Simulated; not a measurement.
Chalcopyrite AgGaSe₂ was calculated with r²SCAN+rVV10 (PAW).

Settings: plane-wave cutoff 560 eV, 8×8×8 k mesh, Fermi–Dirac smearing 0.01 eV, no spin polarisation, scalar-relativistic PAW data made under PBE.

On both sides of the equilibrium volume: at 23.982 Å³/atom the pressure is 1.29 GPa and the direct gap at Γ 0.904 eV; at 24.961 Å³/atom they are -1.15 GPa and 0.791 eV. The fitted bulk modulus is 60.6 GPa.

Problem. Work out the volume deformation potential of this gap and its pressure coefficient, in two ways.

Solution. a_V = dE_g/d ln V = (0.791 − 0.904)/ln(24.961/23.982) = -2.82 eV. Since dP = −B d ln V, dE_g/dP = −a_V/B = 47 meV/GPa. Straight from the pressures: (0.904 − 0.791)/(1.29 − (-1.15)) = 46 meV/GPa. At this level and over this range the gap at Γ widens under pressure.

Spin–orbit coupling is not included.
